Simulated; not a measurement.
Two isomers of C3H6OS2: A = `CCOC(=S)S`, B = `C[C@H]1O[C@H](S)S1`.

Isolated molecules relaxed with PBE0-D4/def2-TZVP; ΔE leaves out vibrations. CCSD(T)/CBS is the MP2 limit (def2-TZVPP, def2-QZVPP) plus CCSD(T) − MP2 in def2-TZVPP, frozen cores. DFT in def2-TZVPP. B3LYP here is the variant with VWN-RPA as its local correlation; programs differ in this. Each species was taken in one conformer, which may not be the lowest.

**Question.** Which isomer does CCSD(T)/CBS put lower? Give the gap. (An estimate is asked.)

**Answer.** The program gave: A, by 10.4 kcal/mol.

**Question.** Give E(B) − E(A) in kcal/mol with PBE-D4, CCSD(T)/def2-TZVPP, MP2/def2-TZVPP, B2PLYP, r2SCAN-D4, HF/def2-TZVPP, B3LYP-D4. (An estimate is asked.)

**Answer.** The program gave: PBE-D4 13.1, CCSD(T)/def2-TZVPP 10.8, MP2/def2-TZVPP 11.5, B2PLYP 14.4, r2SCAN-D4 15.0, HF/def2-TZVPP 11.7, B3LYP-D4 14.5. None reverses the order clearly.

Largest T1 diagnostic: 0.016.

From PBE to PBE0 (25 % exact exchange), in def2-TZVPP and without D4, E(B) − E(A) moves by −2.8 kcal/mol. The D4 term adds −0.9 kcal/mol with B3LYP and −0.4 kcal/mol with PBE0; it sums over pairs of atoms, weighted by their polarisabilities, and B3LYP, whose exchange is more repulsive, gets the larger term.

Wall-clock times of runs on species here (12 atoms): PBE0-D4/def2-TZVPP single point (2 runs), 1.9 to 2.1 s each; PBE0-D4/def2-TZVP relaxation (2 runs), 10 to 12 s each. They ran on one NVIDIA H100 GPU, with 2 threads of AMD EPYC 7R13. The hosts and some GPUs were shared, so the times are rough. The program was a development build.
